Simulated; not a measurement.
# CH4BSi radical: geometry optimisation

Aim: relax CH4BSi radical at this level.

Program: an electronic-structure code. Level of theory: UKS PBE0-D4/def2-TZVP. These are calculated values, not measurements.

### 1 Starting geometry


Atoms are counted from 1 here; the program's logs count them from 0.

Bond lengths: B1–C2 1.402 Å, B1–Si3 2.176 Å, B1–H6 1.199 Å, C2–Si3 1.836 Å, C2–H4 1.100 Å, Si3–H5 1.504 Å, Si3–H7 1.503 Å. Angles: C2–B1–Si3 56.9°, C2–B1–H6 172.3°, Si3–B1–H6 130.2°, B1–C2–Si3 83.3°, B1–C2–H4 144.4°, Si3–C2–H4 129.6°, B1–Si3–C2 39.8°, B1–Si3–H5 128.5°, B1–Si3–H7 114.4°, C2–Si3–H5 121.3°, C2–Si3–H7 123.4°, H5–Si3–H7 111.7°.

As a file:

```xyz
7

B    -0.5927   -0.3041    1.1037
C    -0.5665   -0.8446   -0.1899
Si    0.5988    0.5378   -0.5113
H    -1.1025   -1.4904   -0.9008
H     0.2437    1.6560   -1.4525
H    -0.6645    0.0118    2.2581
H     2.0838    0.4336   -0.3073
```

### 2 Relaxation

input.yaml

```yaml
crystal:
  periodic: [false, false, false]
  atoms:
    - { symbol: B, position_ang: [-0.592747, -0.304114, 1.103694] }
    - { symbol: C, position_ang: [-0.566541, -0.844618, -0.189881] }
    - { symbol: Si, position_ang: [0.598803, 0.537821, -0.511326] }
    - { symbol: H, position_ang: [-1.102465, -1.490422, -0.900803] }
    - { symbol: H, position_ang: [0.243653, 1.655987, -1.452514] }
    - { symbol: H, position_ang: [-0.664497, 0.011789, 2.258103] }
    - { symbol: H, position_ang: [2.083783, 0.433557, -0.307273] }
magnetization:
  spin_polarized: true
  initial_magnetization: 1
basis:
  gaussian: { orbitals: def2-TZVP }
hamiltonian:
  xc: pbe0
  dispersion: d4
output:
  forces: true
relax:
  f_tol: 0.003
  max_steps: 120
```

The run is started by

```sh
dft run input.yaml --threads 1 --pin off --max-ram 2560MiB --backend cpu --events-out ev --progress --plain --runs-dir out
```

The log of the run:

```text
Warning: RAYON_NUM_THREADS=1 ignored (pool sized by the plan → 1); use --threads N
The last accepted step is kept in <dir> (removed where the run ends without a failure and the disk answers)
Engine: dft, aarch64-unknown-linux-gnu
Functional definition: PBE0
  parameter a = 0.25
  parameter kappa = 0.804
  parameter beta = 0.06672455060314922
  exchange = (1 - a)*pbe_x(kappa = kappa, mu = beta*pi^2/3) + a*exact_x
  correlation = pbe_c(beta = beta)
793 factors; their error is unknown
mean field evaluation 1: about -9640.6780 eV, gradient 3.9e1 eV
mean field evaluation 2: about -9625.2673 eV, gradient 5.8e1 eV
mean field evaluation 4: about -9648.1350 eV, gradient 2.5e0 eV
mean field evaluation 8: about -9648.1803 eV, gradient 1.3e-1 eV
mean field evaluation 16: about -9648.2123 eV, gradient 4.7e-4 eV
mean field -9648.21232436 eV, -354.5652631271 hartree, gradient 3.4e-5 eV, S^2 0.756511; 0 other end points of the search recorded, 0 dependent functions left out
the calculation of the forces begins
reference -9648.21235718 eV, -354.5652643330 hartree; 15, 14 occupied and 108, 109 virtual orbitals, 793 factors
relax step   1: F+E_penalty+E_count = -9648.30718786 eV  Δ(F+E_penalty+E_count) = +0.000e0 eV  max|allowed force component| = 4.876e-1 eV/Å  Δτ_max = 0.0000 Å  (34 SCF iters, accepted)
these checks for a lower state are left out or cut short: starts, cluster_reference, orbital_swaps, neighbouring_geometries, increment
793 factors; their error is unknown
mean field -9648.24384256 eV, -354.5664213993 hartree, gradient 1.0e-5 eV, S^2 0.756178; 0 other end points of the search recorded, 0 dependent functions left out
the calculation of the forces begins
reference -9648.24387530 eV, -354.5664226027 hartree; 15, 14 occupied and 108, 109 virtual orbitals, 793 factors
relax step   2: F+E_penalty+E_count = -9648.33877977 eV  Δ(F+E_penalty+E_count) = -3.159e-2 eV  max|allowed force component| = 1.835e-1 eV/Å  Δτ_max = 0.0352 Å  (40 SCF iters, accepted)
these checks for a lower state are left out or cut short: starts, cluster_reference, orbital_swaps, neighbouring_geometries, increment
793 factors; their error is unknown
mean field evaluation 32: about -9648.2487 eV, gradient 1.2e-4 eV
mean field -9648.24871871 eV, -354.5666005949 hartree, gradient 9.4e-6 eV, S^2 0.755936; 0 other end points of the search recorded, 0 dependent functions left out
the calculation of the forces begins
reference -9648.24875143 eV, -354.5666017971 hartree; 15, 14 occupied and 108, 109 virtual orbitals, 793 factors
relax step   3: F+E_penalty+E_count = -9648.34372251 eV  Δ(F+E_penalty+E_count) = -4.943e-3 eV  max|allowed force component| = 3.422e-2 eV/Å  Δτ_max = 0.0310 Å  (40 SCF iters, accepted)
these checks for a lower state are left out or cut short: starts, cluster_reference, orbital_swaps, neighbouring_geometries, increment
793 factors; their error is unknown
mean field -9648.25056139 eV, -354.5666683121 hartree, gradient 2.1e-5 eV, S^2 0.755473; 0 other end points of the search recorded, 0 dependent functions left out
the calculation of the forces begins
reference -9648.25059414 eV, -354.5666695153 hartree; 15, 14 occupied and 108, 109 virtual orbitals, 793 factors
relax step   4: F+E_penalty+E_count = -9648.34556113 eV  Δ(F+E_penalty+E_count) = -1.839e-3 eV  max|allowed force component| = 1.179e-1 eV/Å  Δτ_max = 0.0865 Å  (36 SCF iters, accepted)
these checks for a lower state are left out or cut short: starts, cluster_reference, orbital_swaps, neighbouring_geometries, increment
793 factors; their error is unknown
mean field -9648.25109546 eV, -354.5666879385 hartree, gradient 2.2e-5 eV, S^2 0.755507; 0 other end points of the search recorded, 0 dependent functions left out
the calculation of the forces begins
reference -9648.25112824 eV, -354.5666891435 hartree; 15, 14 occupied and 108, 109 virtual orbitals, 793 factors
relax step   5: F+E_penalty+E_count = -9648.34610436 eV  Δ(F+E_penalty+E_count) = -5.432e-4 eV  max|allowed force component| = 6.625e-2 eV/Å  Δτ_max = 0.0329 Å  (38 SCF iters, accepted)
these checks for a lower state are left out or cut short: starts, cluster_reference, orbital_swaps, neighbouring_geometries, increment
793 factors; their error is unknown
mean field -9648.25143455 eV, -354.5667003999 hartree, gradient 1.9e-5 eV, S^2 0.755394; 0 other end points of the search recorded, 0 dependent functions left out
the calculation of the forces begins
reference -9648.25146734 eV, -354.5667016050 hartree; 15, 14 occupied and 108, 109 virtual orbitals, 793 factors
relax step   6: F+E_penalty+E_count = -9648.34643769 eV  Δ(F+E_penalty+E_count) = -3.333e-4 eV  max|allowed force component| = 5.143e-2 eV/Å  Δτ_max = 0.0141 Å  (37 SCF iters, accepted)
these checks for a lower state are left out or cut short: starts, cluster_reference, orbital_swaps, neighbouring_geometries, increment
793 factors; their error is unknown
mean field -9648.25156252 eV, -354.5667051027 hartree, gradient 1.9e-5 eV, S^2 0.755322; 0 other end points of the search recorded, 0 dependent functions left out
the calculation of the forces begins
reference -9648.25159533 eV, -354.5667063085 hartree; 15, 14 occupied and 108, 109 virtual orbitals, 793 factors
relax step   7: F+E_penalty+E_count = -9648.34657325 eV  Δ(F+E_penalty+E_count) = -1.356e-4 eV  max|allowed force component| = 1.811e-2 eV/Å  Δτ_max = 0.0177 Å  (37 SCF iters, accepted)
these checks for a lower state are left out or cut short: starts, cluster_reference, orbital_swaps, neighbouring_geometries, increment
793 factors; their error is unknown
mean field evaluation 64: about -9648.2194 eV, gradient 4.0e-1 eV
mean field -9648.25160366 eV, -354.5667066146 hartree, gradient 2.0e-5 eV, S^2 0.755292; 0 other end points of the search recorded, 0 dependent functions left out
the calculation of the forces begins
reference -9648.25163650 eV, -354.5667078214 hartree; 15, 14 occupied and 108, 109 virtual orbitals, 793 factors
relax step   8: F+E_penalty+E_count = -9648.34662230 eV  Δ(F+E_penalty+E_count) = -4.905e-5 eV  max|allowed force component| = 1.645e-2 eV/Å  Δτ_max = 0.0161 Å  (36 SCF iters, accepted)
these checks for a lower state are left out or cut short: starts, cluster_reference, orbital_swaps, neighbouring_geometries, increment
793 factors; their error is unknown
mean field -9648.25162395 eV, -354.5667073604 hartree, gradient 1.5e-5 eV, S^2 0.755265; 0 other end points of the search recorded, 0 dependent functions left out
the calculation of the forces begins
reference -9648.25165680 eV, -354.5667085676 hartree; 15, 14 occupied and 108, 109 virtual orbitals, 793 factors
relax step   9: F+E_penalty+E_count = -9648.34664552 eV  Δ(F+E_penalty+E_count) = -2.322e-5 eV  max|allowed force component| = 7.452e-3 eV/Å  Δτ_max = 0.0130 Å  (37 SCF iters, accepted)
these checks for a lower state are left out or cut short: starts, cluster_reference, orbital_swaps, neighbouring_geometries, increment
793 factors; their error is unknown
mean field -9648.25163611 eV, -354.5667078073 hartree, gradient 2.3e-5 eV, S^2 0.755267; 0 other end points of the search recorded, 0 dependent functions left out
the calculation of the forces begins
reference -9648.25166897 eV, -354.5667090148 hartree; 15, 14 occupied and 108, 109 virtual orbitals, 793 factors
relax step  10: F+E_penalty+E_count = -9648.34665777 eV  Δ(F+E_penalty+E_count) = -1.225e-5 eV  max|allowed force component| = 5.872e-3 eV/Å  Δτ_max = 0.0073 Å  (31 SCF iters, accepted)
these checks for a lower state are left out or cut short: starts, cluster_reference, orbital_swaps, neighbouring_geometries, increment
793 factors; their error is unknown
mean field -9648.25164590 eV, -354.5667081669 hartree, gradient 2.3e-5 eV, S^2 0.755263; 0 other end points of the search recorded, 0 dependent functions left out
the calculation of the forces begins
reference -9648.25167876 eV, -354.5667093746 hartree; 15, 14 occupied and 108, 109 virtual orbitals, 793 factors
relax step  11: F+E_penalty+E_count = -9648.34666340 eV  Δ(F+E_penalty+E_count) = -5.629e-6 eV  max|allowed force component| = 3.466e-3 eV/Å  Δτ_max = 0.0048 Å  (29 SCF iters, accepted)
these checks for a lower state are left out or cut short: starts, cluster_reference, orbital_swaps, neighbouring_geometries, increment
793 factors; their error is unknown
mean field -9648.25164885 eV, -354.5667082754 hartree, gradient 2.1e-5 eV, S^2 0.755259; 0 other end points of the search recorded, 0 dependent functions left out
the calculation of the forces begins
reference -9648.25168172 eV, -354.5667094832 hartree; 15, 14 occupied and 108, 109 virtual orbitals, 793 factors
relax step  12: F+E_penalty+E_count = -9648.34666624 eV  Δ(F+E_penalty+E_count) = -2.839e-6 eV  max|allowed force component| = 3.972e-3 eV/Å  Δτ_max = 0.0045 Å  (30 SCF iters, accepted)
these checks for a lower state are left out or cut short: starts, cluster_reference, orbital_swaps, neighbouring_geometries, increment
793 factors; their error is unknown
mean field evaluation 96: about -9648.2207 eV, gradient 1.7e-1 eV
mean field -9648.25165147 eV, -354.5667083718 hartree, gradient 8.9e-6 eV, S^2 0.755253; 0 other end points of the search recorded, 0 dependent functions left out
the calculation of the forces begins
reference -9648.25168434 eV, -354.5667095798 hartree; 15, 14 occupied and 108, 109 virtual orbitals, 793 factors
relax step  13: F+E_penalty+E_count = -9648.34666819 eV  Δ(F+E_penalty+E_count) = -1.954e-6 eV  max|allowed force component| = 3.404e-3 eV/Å  Δτ_max = 0.0033 Å  (30 SCF iters, accepted)
these checks for a lower state are left out or cut short: starts, cluster_reference, orbital_swaps, neighbouring_geometries, increment
793 factors; their error is unknown
mean field -9648.25165405 eV, -354.5667084666 hartree, gradient 1.8e-5 eV, S^2 0.755250; 0 other end points of the search recorded, 0 dependent functions left out
the calculation of the forces begins
reference -9648.25168693 eV, -354.5667096748 hartree; 15, 14 occupied and 108, 109 virtual orbitals, 793 factors
relax step  14: F+E_penalty+E_count = -9648.34667044 eV  Δ(F+E_penalty+E_count) = -2.247e-6 eV  max|allowed force component| = 2.092e-3 eV/Å  Δτ_max = 0.0070 Å  (30 SCF iters, accepted)
these checks for a lower state are left out or cut short: starts, cluster_reference, orbital_swaps, neighbouring_geometries, increment
793 factors; their error is unknown
mean field -9648.25165538 eV, -354.5667085155 hartree, gradient 1.4e-5 eV, S^2 0.755245; 0 other end points of the search recorded, 0 dependent functions left out
the calculation of the forces begins
reference -9648.25168827 eV, -354.5667097239 hartree; 15, 14 occupied and 108, 109 virtual orbitals, 793 factors
relax step  15: F+E_penalty+E_count = -9648.34667190 eV  Δ(F+E_penalty+E_count) = -1.462e-6 eV  max|allowed force component| = 1.819e-3 eV/Å  Δτ_max = 0.0058 Å  (30 SCF iters, accepted)
these checks for a lower state are left out or cut short: starts, cluster_reference, orbital_swaps, neighbouring_geometries, increment
793 factors; their error is unknown
mean field -9648.25165624 eV, -354.5667085471 hartree, gradient 2.4e-5 eV, S^2 0.755245; 0 other end points of the search recorded, 0 dependent functions left out
the calculation of the forces begins
reference -9648.25168913 eV, -354.5667097556 hartree; 15, 14 occupied and 108, 109 virtual orbitals, 793 factors
relax step  16: F+E_penalty+E_count = -9648.34667287 eV  Δ(F+E_penalty+E_count) = -9.712e-7 eV  max|allowed force component| = 1.264e-3 eV/Å  Δτ_max = 0.0050 Å  (30 SCF iters, accepted)
793 factors; their error is unknown
mean field evaluation 128: about -9648.2204 eV, gradient 2.1e-1 eV
mean field -9648.25165624 eV, -354.5667085471 hartree, gradient 2.4e-5 eV, S^2 0.755245; 1 other end points of the search recorded, 0 dependent functions left out
the calculation of the forces begins
reference -9648.25168913 eV, -354.5667097556 hartree; 15, 14 occupied and 108, 109 virtual orbitals, 793 factors
Total energy: -9648.34670576 eV, -354.5702015523 hartree
Atom 0 at    -0.642155    -0.282873     1.091410 Å, force     0.000393     0.000002    -0.000533 eV/Å
Atom 1 at    -0.573661    -0.810826    -0.180113 Å, force    -0.000726    -0.000938    -0.001264 eV/Å
Atom 2 at     0.610401     0.530701    -0.495693 Å, force     0.000275    -0.000448     0.000142 eV/Å
Atom 3 at    -0.934069    -1.585566    -0.840882 Å, force     0.000606     0.001129     0.001128 eV/Å
Atom 4 at     0.237500     1.759138    -1.239442 Å, force    -0.000072    -0.000135     0.000265 eV/Å
Atom 5 at    -0.773744     0.087819     2.201851 Å, force     0.000158     0.000221     0.000006 eV/Å
Atom 6 at     2.075718     0.301607    -0.537130 Å, force    -0.000635     0.000169     0.000257 eV/Å
Dipole moment:     0.065828     0.047708    -0.072912 e Å
```

Run time: 87 s. Hardware: 1 thread of Arm Neoverse V1, shared host; peak memory 0.23 GiB.

Relaxation path:

| step | energy from step 1 (eV) | largest force component (eV/Å) |
| --- | --- | --- |
| 1 | 0.0000 | 0.4876 |
| 2 | -0.0316 | 0.1835 |
| 3 | -0.0365 | 0.0342 |
| 4 | -0.0384 | 0.1179 |
| 5 | -0.0389 | 0.0663 |
| 6 | -0.0392 | 0.0514 |
| 7 | -0.0394 | 0.0181 |
| 8 | -0.0394 | 0.0164 |
| 9 | -0.0395 | 0.0075 |
| 10 | -0.0395 | 0.0059 |
| 11 | -0.0395 | 0.0035 |
| 12 | -0.0395 | 0.0040 |
| 13 | -0.0395 | 0.0034 |
| 14 | -0.0395 | 0.0021 |
| 15 | -0.0395 | 0.0018 |
| 16 | -0.0395 | 0.0013 |

Bond lengths before and after, largest changes first:

```csv
bond,before (Å),after (Å),change (Å)
B1–C2,1.402,1.378,-0.024
B1–H6,1.199,1.178,-0.021
Si3–H5,1.504,1.484,-0.020
C2–H4,1.100,1.080,-0.020
C2–Si3,1.836,1.817,-0.019
Si3–H7,1.503,1.484,-0.019
B1–Si3,2.176,2.179,+0.003
```

### 3 Summary of results

| quantity | value |
| --- | --- |
| energy gained | 0.0395 eV |
| root mean square move | 0.166 Å |
| dipole moment | 0.52 D |

In words: Bond lengths: B1–C2 1.378 Å, B1–Si3 2.179 Å, B1–H6 1.178 Å, C2–Si3 1.817 Å, C2–H4 1.080 Å, Si3–H5 1.484 Å, Si3–H7 1.484 Å. Angles: C2–B1–Si3 56.1°, C2–B1–H6 174.6°, Si3–B1–H6 129.3°, B1–C2–Si3 84.8°, B1–C2–H4 145.3°, Si3–C2–H4 129.8°, B1–Si3–C2 39.0°, B1–Si3–H5 122.0°, B1–Si3–H7 122.0°, C2–Si3–H5 122.3°, C2–Si3–H7 122.3°, H5–Si3–H7 111.2°. No frequencies were computed here.
